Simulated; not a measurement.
Worked example: the barrier

An elementary step of CH$_{5}$NOS, singlet (CH₂OS ([O][CH][SH]) + NH₃ → CH₂OS ([OH][CH][S]) + NH₃; bonds formed: H1–N7, O5–H6; bonds broken: H1–S2, H6–N7). “Start” is the structure reached by relaxing down from the saddle towards the reactants; PBE0-D4/def2-TZVP structures. The saddle:

H1  (0.029, -0.889, -0.410)
S2  (0.525, -0.027, -1.747)
C3  (0.400, 1.425, -0.823)
H4  (0.669, 2.331, -1.394)
O5  (0.059, 1.541, 0.347)
H6  (-0.335, -0.117, 1.067)
N7  (-0.354, -1.110, 0.781)
H8  (-1.289, -1.493, 0.851)
H9  (0.295, -1.662, 1.329)
(Å)

Basis: def2-TZVPP and def2-QZVPP; cores frozen in the correlated methods.

Energies in eV:

| quantity | saddle | start |
| --- | --- | --- |
| Hartree–Fock, triple zeta (X = 3) | -15447.32524 | -15447.85391 |
| Hartree–Fock, quadruple zeta (X = 4) | -15447.84410 | -15448.37600 |
| MP2 correlation, X = 3 | -22.37499 | -22.04351 |
| MP2 correlation, X = 4 | -24.06985 | -23.71555 |
| CCSD(T) correlation, X = 3 | -24.13053 | -23.87116 |

(1) Work out the barrier at the basis limit: extrapolate Hartree–Fock as E(X) = E∞ + A exp(−7.88 √X) and the MP2 correlation as E(X) = E∞ + B X^−2.97 (the exponents that Neese and Valeev fitted for def2-TZVPP and QZVPP), then add CCSD(T) − MP2 in triple zeta.

T1 diagnostic: at most 0.017.

Results:

(1) Each step is linear, so take the differences first (saddle − start): Hartree–Fock 0.52867 (X = 3) and 0.53190 (X = 4); MP2 correlation -0.33148 and -0.35430; CCSD(T) correlation -0.25937.
Two points give E∞ = E(4) + w [E(4) − E(3)], with w = 1/(exp(7.88 (2 − √3)) − 1) = 0.1377 for Hartree–Fock and w = 1/((4/3)^2.97 − 1) = 0.7407 for the correlation.
Hartree–Fock: 0.53190 + 0.1377 × 0.00323 = 0.5323 eV.
MP2 correlation: -0.35430 + 0.7407 × (-0.02282) = -0.3712 eV.
CCSD(T) − MP2: -0.25937 − (-0.33148) = 0.0721 eV.
Sum: 0.5323 + (-0.3712) + 0.0721 = 0.2332 eV, or 5.38 kcal/mol. Plain CCSD(T) in triple zeta gives 0.2693 eV, so the larger basis shifts the result by -0.0361 eV.

Labels in which every atom is bracketed show which atoms are joined, not bond orders.

For scale, one of the runs: CCSD(T)/def2-TZVPP, 205 basis functions (an equivalent command: `dft run in.yaml --threads 4`). Hardware: 4 CPU threads, shared host. Wall time 52 s; peak host memory 2.7 GiB.
